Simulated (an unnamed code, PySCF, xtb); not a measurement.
Bonds broken one at a time in the series B CH3-SiH3. All species are isolated molecules in the gas phase. Strings in code marks are SMILES.

Quantity: homolytic bond dissociation enthalpy at 298 K (no spin–orbit term), in kcal/mol. Enthalpy corrections at 298 K come from GFN2-xTB frequencies (xtb).

Level 1: frozen-core CCSD(T)/cc-pVTZ // B3LYP-D3(BJ)/def2-TZVP (unnamed code)
Level 2: PBE-D3(BJ)/def2-TZVP // B3LYP-D3(BJ)/def2-TZVP (PySCF)
Level 3: frozen-core MP2/cc-pVTZ // B3LYP-D3(BJ)/def2-TZVP (unnamed code)
Level 4: PBE/6-31G* // B3LYP-D3(BJ)/def2-TZVP (PySCF)

| species | level 1 | level 2 | level 3 | level 4 |
|---|---|---|---|---|
| C–B bond of `CB([SiH3])[SiH3]`, giving `[CH3]` and `[SiH3][B][SiH3]` | 93.8 | 95.3 | 98.0 | 96.2 |
| Si–B bond of `[SiH3]B([SiH3])[SiH3]`, giving `[SiH3]` and `[SiH3][B][SiH3]` | 79.2 | 79.6 | 80.8 | 78.0 |
| C–B bond of `CB(C)[SiH3]`, giving `C[B][SiH3]` and `[CH3]` | 97.4 | 97.6 | 101.0 | 98.9 |
